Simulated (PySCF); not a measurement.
CH4, charge -1, doublet, at the geometry of the source list (a state made from the parent by changing its charge; the spin is typed, not shown lowest) (in this run its highest filled SCF level lies above zero, so its values depend strongly on the basis, on diffuse functions most of all); MP2/pcseg-1 (PySCF).

Starting point, a job that works:

The PySCF input:
```python
from pyscf import gto, scf, mp

mol = gto.Mole()
mol.atom = '''
    C    -0.00000000   -0.00000000    0.00000000
    H    -0.70640000   -0.28200000   -0.76870000
    H     0.11510000    1.07520000    0.00700000
    H    -0.36470000   -0.32970000    0.96310000
    H     0.95600000   -0.46350000   -0.20140000
'''
mol.basis = 'pcseg-1'
mol.charge = -1
mol.spin = 1
mol.verbose = 4
mol.build()

mf = scf.UHF(mol)
mf.kernel()

pt = mp.MP2(mf)
pt.kernel()
print('E(MP2) = %.10f' % pt.e_tot)
```

It converges to -40.20163 Eh.

Edit:
```diff
 mf = scf.UHF(mol)
+mf.max_cycle = 4
 mf.kernel()
```

### Question
What happens when this is run?

### Answer
max_cycle is too small for the SCF. The run doesn't converge: `SCF not converged.`.

Edit:
```diff
+H     0.11510000    1.07520000    0.00700000
```

### Question
Predict the outcome of the edited job.

### Answer
The line of atom 3 was pasted twice. The program stops before any SCF cycle: `RuntimeError: Electron number 12 and spin 1 are not consistent`.

Edit:
```diff
 mol.charge = -1
-mol.spin = 1
+mol.spin = 3
 mol.build()
```

### Question
Predict the outcome of the edited job.

### Answer
The spin was typed as 3, another state of the same parity. The run ends without an error, but with the wrong result: -39.80211 Eh against -40.20163 Eh for the correct input (250.7 kcal/mol). Signs: electrons (alpha, beta) 7, 4 in place of 6, 5; <S^2> 3.76 in place of 0.75; MP2 correlation energy -0.1508 Eh in place of -0.1783 Eh.

Edit:
```diff
 mol.charge = -1
-mol.spin = 1
 mol.build()
```

### Question
What happens when this is run?

### Answer
spin was left out for an open shell. The program stops before any SCF cycle: `RuntimeError: Electron number 11 and spin 0 are not consistent`.
